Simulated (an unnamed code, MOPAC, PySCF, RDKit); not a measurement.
Complex: CH4O (SMILES CO) (first 6 atoms) with CH4O (SMILES CO); geometry from B3LYP-D3(BJ)/def2-TZVP, rigid monomers moved along the line of their centres of mass till O2···H12 is 2.16 Å.
(charge 0, multiplicity 1):
```xyz
12

C      0.30473    -0.59284    -0.15163
O     -0.63316     0.23901     0.53497
H      0.06471    -1.65302    -0.03585
H      1.27615    -0.40582     0.30099
H      0.35465    -0.34186    -1.21450
H     -1.51249     0.08860     0.17306
C      0.51923     0.50609     4.20171
O     -0.17109    -0.52265     3.51895
H      1.42906     0.81919     3.67418
H      0.81051     0.11533     5.17707
H     -0.10712     1.39226     4.36149
H     -0.42128    -0.19365     2.64065
```

Counterpoise-corrected where a basis set is named; no monomer relaxation. Rows marked so take none.

Rows in 3-21G, 6-31G* carry no dispersion term and start afresh at each structure (6-31G* with six Cartesian d functions). The state that PM7 reach isn't checked; PM7 holds dispersion and hydrogen-bond terms.

Codes used: unnamed code (Gaussian orbitals); MOPAC for PM7 (differences of heats of formation); PySCF for 3-21G rows, 6-31G* rows; RDKit for the force fields.

| level | interaction energy (meV) |
|---|---|
| MMFF94 | -196.4 |
| PM7 | -200.4 |
| HF/6-31G* (no counterpoise) | -237.0 |
| PBE/def2-TZVPPD | -201.7 |
| BP86/6-31G* (no counterpoise) | -259.3 |
| B3LYP/3-21G (no counterpoise) | -453.7 |
| B3LYP/6-31G* | … |
| B3LYP/def2-TZVPPD | … |
| PBE0/def2-TZVPPD | -199.8 |

Q: What belongs in the gaps?

A: 
- B3LYP/6-31G*, interaction energy (meV): -211.8
- B3LYP/def2-TZVPPD, interaction energy (meV): -182.1

The unnamed code is a first-principles code.
